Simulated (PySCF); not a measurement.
# AlH (SMILES [AlH]) at wB97M-V/def2-TZVPPD

What is the vertical ionisation energy of AlH at wB97M-V/def2-TZVPPD? The job is set up through a Python script.

The results are computed with PySCF 2.14.0.

5 further runs of the same task are left out: 1 that didn't finish, 4 set aside as unsound or not needed. Runs told in other sessions of the task aren't counted.

### Step 1. Starting point

AlH has 2 atoms, charge 0, and is taken as a singlet. As SMILES, `[AlH]`. Geometry: a GFN2-xTB relaxation, a rough one for these elements and not checked as a minimum.

Bond lengths: Al1–H2 1.613 Å.

### Step 2. The energy at wB97M-V/def2-TZVPPD

Input file job.py:

```python
# AlH
from pyscf import gto, dft

mol = gto.M(
    atom='''
Al     0.000000     0.000000     0.000000
H      0.000000     0.000000     3.049016
''',
    basis='def2-tzvppd',
    max_memory=1860,
    verbose=3,
    unit='bohr',
)

ks = dft.RKS(mol)
ks.xc = 'wb97m-v'
ks.conv_tol = 1e-10
ks.nlcgrids.level = 1
ks.grids.level = 5
ks.kernel()
if not ks.converged:
    ks = ks.newton().run(ks.mo_coeff, ks.mo_occ)

e_tot = ks.e_tot
print('E(%s) = %.9f' % ('WB97M-V', e_tot))
```

Started as:

```
$ OMP_NUM_THREADS=1 python job.py
```

Output:

```text
converged SCF energy = -242.960970148682
E(WB97M-V) = -242.960970149
```

It took 8.1 s on 1 thread of Arm Neoverse V2, shared host; peak memory 0.33 GiB.

### Step 3. The doublet cation at the same level

Input file input.xyz:

```xyz
2

Al     0.000000     0.000000     0.000000
H      0.000000     0.000000     1.613470
```

Input file run.py:

```python
from pyscf import gto, dft

mol = gto.M(
    atom='input.xyz',
    verbose=3,
    charge=1,
    spin=1,
    max_memory=1860,
    basis='def2-tzvppd',
)

myscf = dft.UKS(mol, xc='wb97m-v')
myscf.nlcgrids.level = 1
myscf.grids.level = 5
myscf.conv_tol = 1e-10
myscf.kernel()
if not myscf.converged:
    myscf = myscf.newton().run(myscf.mo_coeff, myscf.mo_occ)

energy = myscf.e_tot
print(f'total energy: {energy:.8f} hartree')
```

Started as:

```
$ OMP_NUM_THREADS=1 python run.py
```

Output:

```text
WARN: HOMO -0.190285566325617 >= LUMO -0.190285566325615

converged SCF energy = -242.660293341035  <S^2> = 0.75686326  2S+1 = 2.0068515
total energy: -242.66029334 hartree
```

Wall time 13 s (1 thread of Arm Neoverse V2, shared host); peak memory 0.34 GiB.

### Step 4. Results

At wB97M-V/def2-TZVPPD:

| quantity | value |
| --- | --- |
| singlet AlH: total energy | -242.96097 Eh |
| singlet AlH: dipole moment | 0.17 D |
| singlet AlH: HOMO energy | -7.70 eV |
| singlet AlH: LUMO energy | -0.01 eV |
| singlet AlH: HOMO–LUMO gap | 7.70 eV |
| doublet cation: total energy | -242.66029 Eh |
| doublet cation: HOMO energy (highest over α and β) | -15.91 eV |
| doublet cation: LUMO energy (lowest over α and β) | -8.71 eV |
| doublet cation: ⟨S²⟩ | 0.757 |
| vertical ionisation energy (to the doublet cation) | 8.182 eV |

In words: Removing an electron at fixed nuclei costs 8.18 eV (189 kcal/mol). −ε(HOMO) before ionisation, 7.70 eV, is 0.48 eV below this ionisation energy.
